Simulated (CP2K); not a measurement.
# HF/STO-3G run of C5H6 (cyclopentadiene)

What is the energy change on altering one bond length of C5H6 (cyclopentadiene) at HF/STO-3G? 

The results are computed with CP2K 2026.2.

6 further runs of the same task are left out: 3 that didn't finish, 3 set aside as unsound or not needed.

## 1. The system as given

C5H6 has 11 atoms, charge 0, and is taken as a singlet. As SMILES, `C1=CCC=C1`. The coordinates come from a PBE0-D4/def2-TZVP relaxation.

Bond lengths: C1–C2 1.342 Å, C2–C3 1.493 Å, C3–C4 1.493 Å, C1–C5 1.460 Å, C4–C5 1.342 Å, C1–H6 1.082 Å, C2–H7 1.081 Å, C3–H8 1.098 Å, C3–H9 1.098 Å, C4–H10 1.081 Å, C5–H11 1.082 Å. Some angles: C1–C2–C3 109.1°, C2–C1–C5 109.2°, C2–C3–C4 103.4°, C3–C4–C5 109.1°, C1–C5–C4 109.2°, C1–C2–H7 126.8°, C3–C2–H7 124.1°, C2–C1–H6 126.1°, C5–C1–H6 124.7°, C2–C3–H8 112.0°.

## 2. The energy at HF/STO-3G

qs.inp

```
&GLOBAL
  PROJECT_NAME qs
  RUN_TYPE ENERGY
  PRINT_LEVEL MEDIUM
&END

&FORCE_EVAL
  METHOD Quickstep
  &DFT
    BASIS_SET_FILE_NAME ./sto_3g.basis
    POTENTIAL_FILE_NAME POTENTIAL
    CHARGE 0
    MULTIPLICITY 1
    # Quickstep
    &QS
      METHOD GAPW
      EPS_DEFAULT 1.0E-10
    &END
    &MGRID
      CUTOFF 280
      REL_CUTOFF 50
      NGRIDS 4
    &END
    # isolated system
    &POISSON
      PERIODIC NONE
      POISSON_SOLVER MULTIPOLE
    &END
    # self-consistent field
    &SCF
      SCF_GUESS ATOMIC
      EPS_SCF 1.0E-07
      MAX_SCF 150
      ADDED_MOS 5
      &DIAGONALIZATION
        ALGORITHM STANDARD
      &END
      &MIXING
        METHOD DIRECT_P_MIXING
        ALPHA 0.4
      &END
    &END
    &XC
      &XC_FUNCTIONAL NONE
      &END
      &HF
        FRACTION 1
        &SCREENING
          EPS_SCHWARZ 1.0E-10
          SCREEN_ON_INITIAL_P F
        &END
        &INTERACTION_POTENTIAL
          POTENTIAL_TYPE COULOMB
        &END
        &MEMORY
          MAX_MEMORY 1050
        &END
      &END
    &END
    # extra output
    &PRINT
      &MOMENTS
        PERIODIC F
        REFERENCE COM
        MAX_MOMENT 1
      &END
      &MO ON
        ENERGIES T
        OCCUPATION_NUMBERS T
        NDIGITS 6
        &EACH
          QS_SCF 0
        &END
        ADD_LAST NUMERIC
      &END
      &LOWDIN ON
      &END
      &HIRSHFELD OFF
      &END
      &MO_MOLDEN ON
        NDIGITS 8
      &END
    &END
  &END
  # structure
  &SUBSYS
    # box in angstrom
    &CELL
      ABC [angstrom] 11.1 9.3 11.2
      PERIODIC NONE
    &END
    &COORD
      C     -1.190900     0.435600    -0.253200
      C     -0.728000     0.015400     0.934400
      C      0.696000    -0.404800     0.781800
      C      0.975900    -0.162000    -0.664000
      C     -0.129400     0.325400    -1.248800
      H     -2.189500     0.800700    -0.455900
      H     -1.275300    -0.023600     1.866100
      H      0.845500    -1.456900     1.058000
      H      1.366100     0.173100     1.432000
      H      1.927600    -0.357200    -1.138600
      H     -0.232600     0.597500    -2.291400
    &END
    &TOPOLOGY
      &CENTER_COORDINATES
      &END
    &END
    &KIND C
      BASIS_SET STO-3G
      POTENTIAL ALL
      LEBEDEV_GRID 194
      RADIAL_GRID 100
    &END
    &KIND H
      BASIS_SET STO-3G
      POTENTIAL ALL
      LEBEDEV_GRID 194
      RADIAL_GRID 100
    &END
  &END
&END
```

On the command line:

```bash
$ OMP_NUM_THREADS=1 cp2k.psmp qs.inp > qs.out
```

Standard output:

```text
CP2K| version string:                                       CP2K version 2026.2
[...]
 GLOBAL| Method name                                                        CP2K
[...]
 GLOBAL| Run type                                                         ENERGY
[...]
 DFT| Spin restricted Kohn-Sham (RKS) calculation                            RKS
 DFT| Multiplicity                                                             1
[...]
 DFT| Charge                                                                   0
[...]
 QS| Method:                                                                GAPW
[...]
 QS| Density cutoff [a.u.]:                                                140.0
[...]
 QS| Relative density cutoff [a.u.]:                                        25.0
[...]
                             - Atoms:                                         11
[...]
                             - Spherical basis functions:                     31
[...]
 Number of electrons:                                                         36
[...]
     1 P_Mix/Diag. 0.40E+00    1.0     1.14458344      -190.3788304102 -1.90E+02
[...]
    15 DIIS/Diag.  0.11E-06    0.4     0.00000004      -190.4560890157  2.27E-13
  *** SCF run converged in    15 steps ***
[...]
  Overlap energy of the core charge distribution:               0.00001408396343
  Self energy of the core charge distribution:               -154.02657684847242
  Core Hamiltonian energy:                                    -31.29115205927345
  Hartree energy:                                              64.63608903355968
  Exchange-correlation energy:                                  0.00000000000000
  Hartree-Fock Exchange energy:                               -28.11574102561705
[...]
                     Mulliken Population Analysis
 #  Atom  Element  Kind  Atomic population                           Net charge
       1     C        1          6.071834                             -0.071834
       2     C        1          6.061146                             -0.061146
       3     C        1          6.121728                             -0.121728
       4     C        1          6.061132                             -0.061132
       5     C        1          6.071821                             -0.071821
       6     H        2          0.940412                              0.059588
       7     H        2          0.939978                              0.060022
       8     H        2          0.925630                              0.074370
       9     H        2          0.925952                              0.074048
      10     H        2          0.939938                              0.060062
      11     H        2          0.940429                              0.059571
 # Total charge                             36.000000                 -0.000000
[...]
  Dipole moment [Debye]
    X=  0.2497147E+00 Y= -0.1461198E+00 Z=  0.2818975E+00  Total=      0.4039488
 ENERGY| Total FORCE_EVAL ( QS ) energy [hartree]           -190.456089015656630
[...]
```

Run time: 9.9 s. Hardware: 1 thread of Intel Xeon Platinum 8488C (Sapphire Rapids), shared host; peak memory 0.65 GiB.

## 3. The distorted shape

calc.inp

```
&FORCE_EVAL
  METHOD Quickstep
  &DFT
    BASIS_SET_FILE_NAME ./sto_3g.basis
    POTENTIAL_FILE_NAME POTENTIAL
    CHARGE 0
    MULTIPLICITY 1
    &QS
      METHOD GAPW
      EPS_DEFAULT 1.0E-10
    &END QS
    &MGRID
      CUTOFF 280
      REL_CUTOFF 50
      NGRIDS 4
    &END MGRID
    &POISSON
      PERIODIC NONE
      POISSON_SOLVER MULTIPOLE
    &END POISSON
    &SCF
      SCF_GUESS ATOMIC
      EPS_SCF 1.0E-07
      MAX_SCF 100
      ADDED_MOS 10
      &DIAGONALIZATION
        ALGORITHM STANDARD
      &END DIAGONALIZATION
      &MIXING
        METHOD DIRECT_P_MIXING
        ALPHA 0.4
      &END MIXING
    &END SCF
    &XC
      &XC_FUNCTIONAL NONE
      &END XC_FUNCTIONAL
      &HF
        FRACTION 1
        &SCREENING
          EPS_SCHWARZ 1.0E-10
          SCREEN_ON_INITIAL_P F
        &END SCREENING
        &INTERACTION_POTENTIAL
          POTENTIAL_TYPE COULOMB
        &END INTERACTION_POTENTIAL
        &MEMORY
          MAX_MEMORY 1050
        &END MEMORY
      &END HF
    &END XC
    &PRINT
      &MOMENTS
        PERIODIC F
        REFERENCE COM
        MAX_MOMENT 1
      &END MOMENTS
      &MO ON
        ENERGIES T
        OCCUPATION_NUMBERS T
        NDIGITS 6
        &EACH
          QS_SCF 0
        &END EACH
        ADD_LAST NUMERIC
      &END MO
      &LOWDIN ON
      &END LOWDIN
      &HIRSHFELD OFF
      &END HIRSHFELD
    &END PRINT
  &END DFT
  &SUBSYS
    &CELL
      ABC [angstrom] 11.1 9.3 11.3
      PERIODIC NONE
    &END CELL
    &COORD
      UNIT bohr
      C     -2.2212257     0.7460450    -0.1829822
      C     -1.3464714    -0.0480179     2.0612566
      C      1.3444986    -0.8420809     1.7728844
      C      1.8734329    -0.3832554    -0.9592817
      C     -0.2152814     0.5377972    -2.0643935
      H     -4.1083062     1.4359840    -0.5660297
      H     -2.3807185    -0.1217173     3.8219144
      H      1.6270126    -2.8302617     2.2948267
      H      2.6108040     0.2499919     3.0015843
      H      3.6718853    -0.7521299    -1.8561457
      H     -0.4395503     1.1291114    -4.3301184
    &END COORD
    &TOPOLOGY
      &CENTER_COORDINATES
      &END CENTER_COORDINATES
    &END TOPOLOGY
    &KIND C
      BASIS_SET STO-3G
      POTENTIAL ALL
      LEBEDEV_GRID 194
      RADIAL_GRID 100
    &END KIND
    &KIND H
      BASIS_SET STO-3G
      POTENTIAL ALL
      LEBEDEV_GRID 194
      RADIAL_GRID 100
    &END KIND
  &END SUBSYS
&END FORCE_EVAL

&GLOBAL
  PROJECT_NAME calc
  RUN_TYPE ENERGY
  PRINT_LEVEL MEDIUM
&END GLOBAL
```

On the command line:

```bash
$ OMP_NUM_THREADS=1 cp2k.psmp -i calc.inp -o calc.out
```

Standard output, shortened:

```text
CP2K| version string:                                       CP2K version 2026.2
[...]
 GLOBAL| Method name                                                        CP2K
[...]
 GLOBAL| Run type                                                         ENERGY
[...]
 DFT| Spin restricted Kohn-Sham (RKS) calculation                            RKS
 DFT| Multiplicity                                                             1
[...]
 DFT| Charge                                                                   0
[...]
 QS| Method:                                                                GAPW
[...]
 QS| Density cutoff [a.u.]:                                                140.0
[...]
 QS| Relative density cutoff [a.u.]:                                        25.0
[...]
                             - Atoms:                                         11
[...]
                             - Spherical basis functions:                     31
[...]
 Number of electrons:                                                         36
[...]
     1 P_Mix/Diag. 0.40E+00    0.8     1.14570442      -190.2627071549 -1.90E+02
[...]
    16 DIIS/Diag.  0.13E-06    0.6     0.00000008      -190.4377383801  8.53E-14
  *** SCF run converged in    16 steps ***
[...]
  Overlap energy of the core charge distribution:               0.00001303040593
  Self energy of the core charge distribution:               -154.02657684847242
  Core Hamiltonian energy:                                    -31.36569555010846
  Hartree energy:                                              64.69593307509462
  Exchange-correlation energy:                                  0.00000000000000
  Hartree-Fock Exchange energy:                               -28.07409237582293
[...]
                     Mulliken Population Analysis
 #  Atom  Element  Kind  Atomic population                           Net charge
       1     C        1          6.075284                             -0.075284
       2     C        1          6.060414                             -0.060414
       3     C        1          6.121358                             -0.121358
       4     C        1          6.070273                             -0.070273
[...]
  Dipole moment [Debye]
    X=  0.2032712E+00 Y= -0.1315452E+00 Z=  0.2828809E+00  Total=      0.3723505
 ENERGY| Total FORCE_EVAL ( QS ) energy [hartree]           -190.437738380082152
[...]
```

Run time: 10 s. Hardware: 1 thread of Intel Xeon Platinum 8488C (Sapphire Rapids), shared host; peak memory 0.65 GiB.

## 4. Summary of results

At HF/STO-3G:

```
                                                          quantity          value
                                         first shape: total energy  -190.45609 Eh
                                        first shape: dipole moment         0.40 D
                                          first shape: HOMO energy       -6.77 eV
                                          first shape: LUMO energy        6.93 eV
                                        first shape: HOMO–LUMO gap       13.70 eV
                                     distorted shape: total energy  -190.43774 Eh
                                    distorted shape: dipole moment         0.37 D
                                      distorted shape: HOMO energy       -6.77 eV
                                      distorted shape: LUMO energy        6.93 eV
                                    distorted shape: HOMO–LUMO gap       13.70 eV
energy change with the C5–H11 bond stretched from 1.082 to 1.245 Å       0.499 eV
```

What this shows: With the C5–H11 bond stretched from 1.082 to 1.245 Å the energy rises by 0.50 eV (11.5 kcal/mol). The first shape isn't relaxed at this level, so the change isn't measured from a minimum. The minimal basis adds a large error of its own.
